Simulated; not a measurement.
# RPA@B3LYP/IGLO-II (density fitting with cc-pVTZ-jkfit) run of CHClF2 (SMILES FC(F)Cl)

What is the energy change on altering one bond length of CHClF2 at RPA@B3LYP/IGLO-II (density fitting with cc-pVTZ-jkfit)? 

The calculation is run with an electronic-structure code.

9 further runs of the same task are left out: 4 for a known fault of the program, 5 set aside as unsound or not needed.

## (1) The system as given

CHClF2 has 5 atoms, charge 0, and is taken as a singlet. SMILES: `FC(F)Cl`. The coordinates come from a PBE0-D4/def2-TZVP relaxation.

Bond lengths: F1–C2 1.334 Å, C2–F3 1.334 Å, C2–Cl4 1.763 Å, C2–H5 1.090 Å. Angles: F1–C2–F3 108.3°, F1–C2–Cl4 109.7°, F3–C2–Cl4 109.7°, F1–C2–H5 110.0°, F3–C2–H5 110.0°, Cl4–C2–H5 109.0°.

## (2) A single-point energy at RPA@B3LYP/IGLO-II (density fitting with cc-pVTZ-jkfit)

Input file in.yaml:

```yaml
crystal:
  periodic: [false, false, false]
  atoms:
    - {symbol: F, position_ang: [0.038900, -0.568100, 1.222300]}
    - {symbol: C, position_ang: [0.109400, 0.023600, 0.028300]}
    - {symbol: F, position_ang: [0.844200, -0.745900, -0.776900]}
    - {symbol: Cl, position_ang: [-1.511000, 0.208900, -0.640800]}
    - {symbol: H, position_ang: [0.568600, 1.007800, 0.125800]}
basis:
  gaussian:
    orbitals: IGLO-II.json
    fitting: {mean_field: cc-pVTZ-jkfit}
hamiltonian:
  xc: {name: B3LYP}
correlation:
  method: rpa
output: {orbitals: {seedname: orbitals}}
magnetization:
  spin_polarized: true
```

The basis set IGLO-II is read from a file made from the Basis Set Exchange's data (not shown).

The run is started by

```bash
$ dft run in.yaml --threads 1 --pin off --max-ram 2610MiB --events-out events.jsonl --progress --plain --runs-dir runs
```

What it wrote:

```text
Warning: RAYON_NUM_THREADS=1 ignored (pool sized by the plan → 1); use --threads N
Functional definition: B3LYP
  name "B3LYP"
  parameter a0 = 0.2
  parameter ax = 0.72
  parameter ac = 0.81
  exchange = (1 - a0 - ax)*slater_x + ax*b88_x + a0*exact_x
  correlation = (1 - ac)*vwn_rpa_c + ac*lyp_c
388 factors; integrals over basis functions are off by at most 6.9e-1 eV
mean field evaluation 1: about -19009.8635 eV, gradient 2.3e1 eV
mean field evaluation 2: about -19009.8609 eV, gradient 2.3e1 eV
mean field evaluation 4: about -19011.1001 eV, gradient 2.9e0 eV
mean field evaluation 8: about -19011.1275 eV, gradient 6.8e-2 eV
mean field evaluation 16: about -19011.1275 eV, gradient 5.2e-6 eV
mean field -19011.12750478 eV, -698.6460495955 hartree, gradient 5.2e-6 eV, S^2 0.000000; 0 other end points of the search recorded, 0 dependent functions left out
8 core orbitals not correlated: weight in the atoms' cores, before any rotation towards them, 1.000 or more for the frozen orbitals, at most 0.000 for the correlated occupied ones
reference -18961.27527869 eV, -696.8140140777 hartree; 13, 13 occupied and 86, 86 virtual orbitals, 388 factors
Total energy: -18987.97650153 eV, -697.7952659184 hartree
```

Run time: 5.7 s. Hardware: 1 thread of Arm Neoverse N1, shared host; peak memory 0.23 GiB.

## (3) The distorted shape, same level

Input file in.yaml:

```yaml
crystal:
  periodic: [false, false, false]
  atoms:
    - {symbol: F, position_ang: [0.362934, -0.605155, 1.356101]}
    - {symbol: C, position_ang: [0.433434, -0.013455, 0.162101]}
    - {symbol: F, position_ang: [1.168234, -0.782955, -0.643099]}
    - {symbol: Cl, position_ang: [-1.511000, 0.208900, -0.640800]}
    - {symbol: H, position_ang: [0.892634, 0.970745, 0.259601]}
basis:
  gaussian:
    orbitals: IGLO-II.json
    fitting: {mean_field: cc-pVTZ-jkfit}
hamiltonian:
  xc: {name: B3LYP}
correlation:
  method: rpa
output: {orbitals: {seedname: orbitals}}
magnetization:
  spin_polarized: true
```

The basis set IGLO-II is read from a file made from the Basis Set Exchange's data (not shown).

The run is started by

```bash
$ dft run in.yaml --threads 1 --pin off --max-ram 2610MiB --events-out events.jsonl --progress --plain --runs-dir runs
```

What it wrote:

```text
Warning: RAYON_NUM_THREADS=1 ignored (pool sized by the plan → 1); use --threads N
Functional definition: B3LYP
  name "B3LYP"
  parameter a0 = 0.2
  parameter ax = 0.72
  parameter ac = 0.81
  exchange = (1 - a0 - ax)*slater_x + ax*b88_x + a0*exact_x
  correlation = (1 - ac)*vwn_rpa_c + ac*lyp_c
388 factors; integrals over basis functions are off by at most 7.0e-1 eV
mean field evaluation 1: about -19009.3140 eV, gradient 2.2e1 eV
mean field evaluation 2: about -19009.3103 eV, gradient 2.2e1 eV
mean field evaluation 4: about -19010.4604 eV, gradient 3.4e0 eV
mean field evaluation 8: about -19010.5042 eV, gradient 6.6e-2 eV
mean field evaluation 16: about -19010.5042 eV, gradient 3.6e-6 eV
mean field -19010.50420814 eV, -698.6231438665 hartree, gradient 3.6e-6 eV, S^2 0.000000; 0 other end points of the search recorded, 0 dependent functions left out
8 core orbitals not correlated: weight in the atoms' cores, before any rotation towards them, 1.000 or more for the frozen orbitals, at most 0.000 for the correlated occupied ones
reference -18960.22415970 eV, -696.7753861674 hartree; 13, 13 occupied and 86, 86 virtual orbitals, 388 factors
Total energy: -18987.31624786 eV, -697.7710020436 hartree
```

It took 5.7 s on 1 thread of Arm Neoverse N1, shared host; peak memory 0.23 GiB.

## (4) Outcome

At RPA@B3LYP/IGLO-II (density fitting with cc-pVTZ-jkfit), 8 core orbitals frozen:

```
                                                          quantity          value
                                         first shape: total energy  -697.79527 Eh
               first shape: HOMO energy (B3LYP Kohn–Sham orbitals)       -9.20 eV
               first shape: LUMO energy (B3LYP Kohn–Sham orbitals)        0.25 eV
             first shape: HOMO–LUMO gap (B3LYP Kohn–Sham orbitals)        9.46 eV
                     first shape: RPA correlation energy (valence)     -981.3 mEh
                                     distorted shape: total energy  -697.77100 Eh
           distorted shape: HOMO energy (B3LYP Kohn–Sham orbitals)       -8.63 eV
           distorted shape: LUMO energy (B3LYP Kohn–Sham orbitals)       -2.42 eV
         distorted shape: HOMO–LUMO gap (B3LYP Kohn–Sham orbitals)        6.21 eV
                 distorted shape: RPA correlation energy (valence)     -995.6 mEh
energy change with the C2–Cl4 bond stretched from 1.763 to 2.115 Å       0.660 eV
```

**Reading.** With the C2–Cl4 bond stretched from 1.763 to 2.115 Å the energy rises by 0.66 eV (63.7 kJ/mol). The first shape isn't relaxed at this level, so the change isn't measured from a minimum.
